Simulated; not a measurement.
Interaction energy ladder

The pair of HCN (SMILES C#N, atoms 1–3) and SO2 (SMILES O=S=O, atoms 4–6), both closed shells, in one local arrangement (a lower one may exist), relaxed at PBE0-D4/def2-TZVP:

```
6
angstrom
C -0.0953 0.2677 -2.0470
N 0.0051 -0.2977 -1.0574
H -0.1892 0.7970 -2.9712
O -1.1533 -0.1681 2.1285
S 0.1452 -0.7232 1.8902
O 1.2875 0.1243 2.0570
```

Computed with an electronic-structure code (basis: def2-TZVPPD, with def2-QZVPPD for the basis limit); correlated methods freeze the cores. B3LYP uses VWN-RPA correlation. Extrapolation: Hartree–Fock as exp(−7.88 √X), correlation as X^−2.97. Interaction energies count from these two fragments, frozen as in the pair, with the counterpoise correction; negative means bound.

(1) What is the interaction energy by CCSD(T) at an estimated basis limit (MP2 extrapolated from triple and quadruple zeta, plus CCSD(T) − MP2 in triple zeta)? (An estimate is asked for; the value comes from the calculation.)

(2) Which atoms make the shortest contact between the fragments?

No T1 diagnostic of these runs exceeds 0.022. The restricted Hartree–Fock reference is unstable towards an unrestricted one at one or more of these structures.

Answers

(1) The calculation gives: -3.20 kcal/mol. Hartree–Fock alone gives -2.28 kcal/mol at the basis limit. It counts from the two fragments frozen as in the pair.

The same quantity by other methods in triple zeta, and each one's difference from that estimate:
```
   method  E_int (kcal/mol)  difference
   PBE-D4             -3.45       -0.24
revPBE-D4             -3.17        0.04
  BLYP-D4             -3.32       -0.11
r2SCAN-D4             -3.23       -0.03
   B97M-V             -3.27       -0.07
  PBE0-D4             -3.55       -0.35
 B3LYP-D4             -3.58       -0.38
 HSE06-D4             -3.53       -0.32
  wB97X-V             -3.41       -0.21
  wB97M-V             -3.42       -0.22
   B2PLYP             -2.53        0.68
       HF             -2.25        0.96
      MP2             -3.10        0.11
     CCSD             -2.78        0.42
  CCSD(T)             -2.86        0.34
```
Differences are method less estimate.

(2) N2 and S5, 2.98 Å apart.

Basis-set superposition shift (counterpoise-corrected less uncorrected): CCSD(T) 0.48; MP2 0.48; HF 0.06; PBE0-D4 0.08; wB97M-V 0.08 kcal/mol.

For scale, one of the runs: CCSD(T)/def2-TZVPPD, 222 basis functions, launched by `dft run in.yaml --threads 4 --pin off --events-out ev --progress --plain --max-ram 9574MiB`. Time: 83 s of wall clock on 4 CPU threads of an Arm Neoverse V1; the host was shared. Peak host memory: 3.6 GiB.
